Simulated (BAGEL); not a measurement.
# One shape, several levels: SiNH5 (Si(NH2)H3)

We compute a comparison of 6 runs (HF/def2-SVP, B3LYP/6-31G*, PBE0/def2-SVP, B3LYP/pcseg-2, CIS/def2-SVPD) of SiNH5 (Si(NH2)H3). 

The results are computed with BAGEL 1.2.2.

7 further runs of the same task are left out: 1 that didn't finish, 6 set aside as unsound or not needed.

### Step 1. The molecule

SiNH5 has 7 atoms, charge 0, and is taken as a singlet. SMILES: `[H][Si]([H])([H])N`. Geometry: relaxed at GFN2-xTB.

Bond lengths: Si1–N2 1.723 Å, N2–H3 1.007 Å, N2–H4 1.007 Å, Si1–H5 1.460 Å, Si1–H6 1.461 Å, Si1–H7 1.472 Å. Angles: Si1–N2–H3 118.6°, Si1–N2–H4 118.6°, N2–Si1–H5 105.0°, N2–Si1–H6 105.1°, N2–Si1–H7 115.3°, H3–N2–H4 109.5°, H5–Si1–H6 113.3°, H5–Si1–H7 109.2°, H6–Si1–H7 109.1°.

### Step 2. The energy at HF/def2-SVP (run 1)

hf.json

```json
{ "bagel" : [

{
  "title" : "molecule",
  "basis" : "svp",
  "df_basis" : "qzvpp-jkfit",
  "geometry" : [
    { "atom" : "Si", "xyz" : [ -0.00130391,  0.00449755, -1.29066405 ] },
    { "atom" : "N", "xyz" : [  0.17132257,  0.33767516,  1.94369670 ] },
    { "atom" : "H", "xyz" : [  1.33732138, -0.80916183,  2.91734029 ] },
    { "atom" : "H", "xyz" : [ -1.44310825,  0.58090181,  2.92123313 ] },
    { "atom" : "H", "xyz" : [  2.62246743, -0.01874608, -2.14585960 ] },
    { "atom" : "H", "xyz" : [ -1.41336396,  2.20975124, -2.16581511 ] },
    { "atom" : "H", "xyz" : [ -1.27333526, -2.30491785, -2.17993137 ] }
  ]
},
{
  "title" : "hf",
  "df" : false
},
{
  "title" : "print",
  "file" : "orbitals.molden",
  "orbitals" : true
}

]}
```

Run with:

```bash
$ BAGEL_NUM_THREADS=1 BAGEL hf.json > hf.out
```

The log of the run:

```text
* using 1 threads per process

  ===============================================================
  ===============================================================

  *** Geometry ***

  { "atom" : "Si", "xyz" : [     -0.001304,      0.004498,     -1.290664 ] },
  { "atom" : "N", "xyz" : [      0.171323,      0.337675,      1.943697 ] },
  { "atom" : "H", "xyz" : [      1.337321,     -0.809162,      2.917340 ] },
  { "atom" : "H", "xyz" : [     -1.443108,      0.580902,      2.921233 ] },
  { "atom" : "H", "xyz" : [      2.622467,     -0.018746,     -2.145860 ] },
  { "atom" : "H", "xyz" : [     -1.413364,      2.209751,     -2.165815 ] },
  { "atom" : "H", "xyz" : [     -1.273335,     -2.304918,     -2.179931 ] },

  Number of auxiliary basis functions:      295

  Since a DF basis is specified, we compute 2- and 3-index integrals:
    o Being stored without compression. Storage requirement is 0.008 GB

  Number of basis functions:       57
  Number of electrons      :       26

    * METHOD: MOLECULE                             0.06

  *** RHF ***

  === Nuclear Repulsion ===
    65.1674047323

      * DIIS with orbital gradients will be used.

  === RHF iteration (svp) ===
      0       -341.64547023          0.02920298           0.09
      1       -346.00029773          0.02360798           0.09
      2       -346.15109247          0.00767858           0.09
[... 10 lines of this table left out ...]
     13       -346.17257220          0.00000000           0.08
    * SCF iteration converged.

    * Permanent dipole moment:
           (    0.155654,     0.315628,    -0.331749) a.u.

    * METHOD: HF                                   1.30

    * METHOD: PRINT                                0.01

  ===============================================================
```

Wall time 1.7 s (1 thread of Arm Neoverse V2, shared host); peak memory 0.08 GiB.

### Step 3. The energy at B3LYP/6-31G(d) (density fitting with qzvpp-jkfit, spherical functions) (run 2)

dft.json

```json
{ "bagel": [

{
  "title": "molecule",
  "basis": "6-31gs.json",
  "df_basis": "qzvpp-jkfit",
  "angstrom": "true",
  "geometry": [
    { "atom": "Si", "xyz": [   -0.000690,    0.002380,   -0.682990 ] },
    { "atom": "N", "xyz": [    0.090660,    0.178690,    1.028560 ] },
    { "atom": "H", "xyz": [    0.707680,   -0.428190,    1.543790 ] },
    { "atom": "H", "xyz": [   -0.763660,    0.307400,    1.545850 ] },
    { "atom": "H", "xyz": [    1.387750,   -0.009920,   -1.135540 ] },
    { "atom": "H", "xyz": [   -0.747920,    1.169350,   -1.146100 ] },
    { "atom": "H", "xyz": [   -0.673820,   -1.219710,   -1.153570 ] }
  ]
},
{
  "title": "ks",
  "xc_func": "b3lyp"
},
{
  "title": "print",
  "file": "orbitals.molden",
  "orbitals": "true"
}

]}
```

The basis set 6-31G* is read from a file made from the Basis Set Exchange's data (not shown).

Run with:

```bash
$ BAGEL_NUM_THREADS=1 BAGEL dft.json > dft.out
```

The log of the run:

```text
* using 1 threads per process

  ===============================================================
  ===============================================================

  *** Geometry ***

[... 20 lines left out ...]
    * Removing 10657 points whose weight is below 1.00e-10
[... 2 lines left out ...]
  === Nuclear Repulsion ===
    65.1674046877

       - DIIS with orbital gradients will be used.

  === KS iteration (b3lyp / 6-31gs.json) ===
      0       -333.63386223          0.17036236           0.13
      1       -333.28581119          0.13624606           0.12
      2       -328.96422637          0.21446423           0.10
[... 13 lines of this table left out ...]
     16       -347.25724003          0.00000001           0.10
    * SCF iteration converged.

    * Permanent dipole moment:
           (    0.154456,     0.312381,    -0.368032) a.u.

    * METHOD: KS                                   1.99

    * METHOD: PRINT                                0.00

  ===============================================================
```

It took 2.3 s on 1 thread of Arm Neoverse V2, shared host; peak memory 0.21 GiB.

Run 3 isn't shown in full; the table further down has it.

### Step 4. Energy and forces at PBE0/def2-SVP (density fitting with qzvpp-jkfit) (run 4)

job.json

```json
{ "bagel": [

{
  "title": "molecule",
  "basis": "svp",
  "df_basis": "qzvpp-jkfit",
  "angstrom": true,
  "geometry": [
    { "atom": "Si", "xyz": [   -0.000690,    0.002380,   -0.682990 ] },
    { "atom": "N", "xyz": [    0.090660,    0.178690,    1.028560 ] },
    { "atom": "H", "xyz": [    0.707680,   -0.428190,    1.543790 ] },
    { "atom": "H", "xyz": [   -0.763660,    0.307400,    1.545850 ] },
    { "atom": "H", "xyz": [    1.387750,   -0.009920,   -1.135540 ] },
    { "atom": "H", "xyz": [   -0.747920,    1.169350,   -1.146100 ] },
    { "atom": "H", "xyz": [   -0.673820,   -1.219710,   -1.153570 ] }
  ]
},
{
  "title": "force",
  "method": [
    { "title": "ks", "xc_func": "pbe0" }
  ]
}

]}
```

Run with:

```bash
$ BAGEL_NUM_THREADS=1 BAGEL job.json > job.out
```

The log of the run:

```text
* using 1 threads per process

  ===============================================================
  ===============================================================

  *** Geometry ***

[... 22 lines left out ...]
    * Removing 10657 points whose weight is below 1.00e-10
[... 13 lines left out ...]
    * SCF iteration converged.
[... 1 line left out ...]
    * Permanent dipole moment:
[... 34 lines left out ...]
    * METHOD: FORCE                                4.44

  ===============================================================
```

Run time: 4.8 s. Hardware: 1 thread of Arm Neoverse V2, shared host; peak memory 0.59 GiB.

Run 5 isn't shown in full; the table further down has it.

### Step 5. The excited states at CIS/def2-SVPD (density fitting with svp-jkfit) (run 6)

input.json

```json
{ "bagel" : [

{
  "title" : "molecule",
  "basis" : "def2-svpd.json",
  "df_basis" : "svp-jkfit",
  "angstrom" : false,
  "geometry" : [
    { "atom" : "Si", "xyz" : [ -0.00130391,  0.00449755, -1.29066405 ] },
    { "atom" : "N", "xyz" : [  0.17132257,  0.33767516,  1.94369670 ] },
    { "atom" : "H", "xyz" : [  1.33732138, -0.80916183,  2.91734029 ] },
    { "atom" : "H", "xyz" : [ -1.44310825,  0.58090181,  2.92123313 ] },
    { "atom" : "H", "xyz" : [  2.62246743, -0.01874608, -2.14585960 ] },
    { "atom" : "H", "xyz" : [ -1.41336396,  2.20975124, -2.16581511 ] },
    { "atom" : "H", "xyz" : [ -1.27333526, -2.30491785, -2.17993137 ] }
  ]
},
{
  "title" : "hf"
},
{
  "title" : "cis",
  "nstate" : 3
}

]}
```

The basis set def2-SVPD is read from a file made from the Basis Set Exchange's data (not shown).

Run with:

```bash
$ BAGEL_NUM_THREADS=1 BAGEL input.json > input.out
```

The log of the run:

```text
* using 1 threads per process

  ===============================================================
  ===============================================================

  *** Geometry ***

[... 31 lines left out ...]
    * SCF iteration converged.
[... 1 line left out ...]
    * Permanent dipole moment:
[... 6 lines left out ...]
        0     0     0.29623183     0.00248580      0.02
        0     1     0.35657046     0.00203291      0.00
        0     2     0.35944736     0.00210652      0.00
[... 59 lines of this table left out ...]
       15     2     0.33791560     0.00000066      0.00

    * CIS converged

    * Permanent dipole moment: Transition 0 -> 0
           (   -0.098236,    -0.195984,    -0.090112) a.u.

    * Permanent dipole moment: Transition 0 -> 1
           (   -0.067954,    -0.140441,    -0.151833) a.u.

    * Permanent dipole moment: Transition 0 -> 2
           (    0.048959,    -0.032735,     0.010877) a.u.

    * METHOD: CIS                                  0.27

  ===============================================================
```

It took 0.93 s on 1 thread of Arm Neoverse V2, shared host; peak memory 0.08 GiB.

The roots found:

```
excited state  energy (eV)  strength
            1        7.478    0.0206
            2        9.076    0.0211
            3        9.195    0.0016
```

### Step 6. The series

```
run                                                                 level  integral approximation  Cartesian functions  energy (Eh)  dipole moment (D)  wall time
  1                                                           HF/def2-SVP                    none                   no  -346.172572               1.23      1.7 s
  2  B3LYP/6-31G* (density fitting with qzvpp-jkfit, spherical functions)             qzvpp-jkfit                   no  -347.257240               1.29      2.3 s
  3  B3LYP/6-31G* (density fitting with qzvpp-jkfit, Cartesian functions)             qzvpp-jkfit                  yes  -347.260055               1.29      3.9 s
  4                      PBE0/def2-SVP (density fitting with qzvpp-jkfit)             qzvpp-jkfit                   no  -346.931279               1.26      4.8 s
  5                      B3LYP/pcseg-2 (density fitting with qzvpp-jkfit)             qzvpp-jkfit                   no  -347.337484               1.14       12 s
  6                        CIS/def2-SVPD (density fitting with svp-jkfit)               svp-jkfit                   no  -346.181371                  –     0.93 s
```

### Step 7. Results

| quantity | value |
| --- | --- |
| run 6: ground-state or mean-field energy | -346.18137 Eh |
| run 6: lowest excitation energy | 7.48 eV |

What this shows: Over runs 1, 2, 3, 4, 5 the dipole moment (its size) runs from 1.14 D (B3LYP/pcseg-2) to 1.29 D (B3LYP/6-31G*). Totals of different functionals can't be ranked against each other. All runs together took 25 s, the longest 12 s.
